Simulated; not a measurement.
Results of LDA (plane waves, PAW) for 1T (CdI2-type) ZrSe2.

Numerical settings: plane-wave cutoff 520 eV, 24×24×12 k mesh (along the axes of the cell as run), scalar-relativistic PAW data made under PBE.

Cell (measured lattice):

```yaml
crystal:
  lattice:
    - [3.77000, 0.00000, 0.00000]
    - [-1.88500, 3.26492, 0.00000]
    - [0.00000, 0.00000, 6.12800]
  atoms:
    - { symbol: Zr, position: [0.00000, 0.00000, 0.00000] }
    - { symbol: Se, position: [0.33333, 0.66667, 0.25332] }
    - { symbol: Se, position: [0.66667, 0.33333, 0.74668] }
```

Predict the elastic constant C33, Young modulus, Voigt–Reuss–Hill shear modulus (Hill average), elastic constant C44, elastic constant C11, elastic constant C12, elastic constant C13 and elastic constant C66.


- elastic constant C33 = 21.7 GPa
- Young modulus = 45.8 GPa
- Voigt–Reuss–Hill shear modulus (Hill average) = 19.7 GPa
- elastic constant C44 = 8.29 GPa
- elastic constant C11 = 101 GPa
- elastic constant C12 = 16.9 GPa
- elastic constant C13 = 1.01 GPa
- elastic constant C66 = 42.1 GPa

Note: the cell isn't this level's own, so it is under tension (2.7 GPa in the plane, 1.2 GPa along c), which shifts the stiffness. It also makes the computed tensor unsymmetric: C13 is the mean of 0.25 and 1.78 GPa, so only its smallness is meaningful.

Elastic constants are with the ions relaxed.

Computed values are for the static lattice.

The program is an electronic-structure code.
